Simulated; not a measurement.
Job for the program: R-wB97M-V/def2-TZVPPD on CH6O2 (a complex), monomers drawn apart or pushed together. Files ending in .json are basis or fitting sets from the Basis Set Exchange.

Input:
```yaml
crystal:
  periodic: [false, false, false]
  atoms:
    - {symbol: O, position_ang: [0.14487543, -0.00836163, -0.15266882]}
    - {symbol: H, position_ang: [-0.32316554, -0.70630735, -0.62397733]}
    - {symbol: H, position_ang: [-0.14574739, 0.81884071, -0.55223325]}
    - {symbol: C, position_ang: [0.63315090, -0.32408007, 4.97399356]}
    - {symbol: O, position_ang: [-0.53309853, -0.13593368, 4.19573568]}
    - {symbol: H, position_ang: [1.13515550, -1.27351391, 4.74994421]}
    - {symbol: H, position_ang: [0.32940455, -0.33973294, 6.02112042]}
    - {symbol: H, position_ang: [1.35861722, 0.48810237, 4.84103419]}
    - {symbol: H, position_ang: [-0.27981519, -0.12145774, 3.26021126]}
basis:
  gaussian:
    orbitals: def2-TZVPPD.json
hamiltonian:
  xc: {name: wB97M-V}
scf: {lower_state_search: off}
```

It printed:

```
WARN dft: RAYON_NUM_THREADS=1 ignored (pool sized by the plan → 1); use --threads N
Functional definition: wB97M-V
these checks for a lower state are left out or cut short: stability, starts, cluster_reference, orbital_swaps, neighbouring_geometries, increment
integrals: 0.11 GiB planned
896 factors; their error is unknown
integrals: 0.14 GiB planned
307 factors; integrals over basis functions are off by at most 2.7e-5 eV
mean field: 1.11 GiB planned
mean field evaluation 1: about -5222.8523 eV, gradient 6.0e1 eV
mean field evaluation 2: about -5222.3223 eV, gradient 6.5e1 eV
mean field evaluation 4: about -5228.8908 eV, gradient 1.5e0 eV
mean field evaluation 8: about -5228.9012 eV, gradient 4.3e-2 eV
mean field evaluation 16: about -5228.8901 eV, gradient 9.1e-6 eV
mean field -5228.89005925 eV, -192.1581654085 hartree, gradient 9.1e-6 eV, S^2 0.000000; 0 other end points of the search recorded, 0 dependent functions left out
reference -5228.89013176 eV, -192.1581680730 hartree; 14, 14 occupied and 205, 205 virtual orbitals, 896 factors
Total energy: -5228.89013176 eV, -192.1581680730 hartree
Checks for a lower state left out: stability, starts, cluster_reference, orbital_swaps, neighbouring_geometries, increment
```

The calculation finished and met its thresholds.

Cost: very roughly 8 core-seconds.
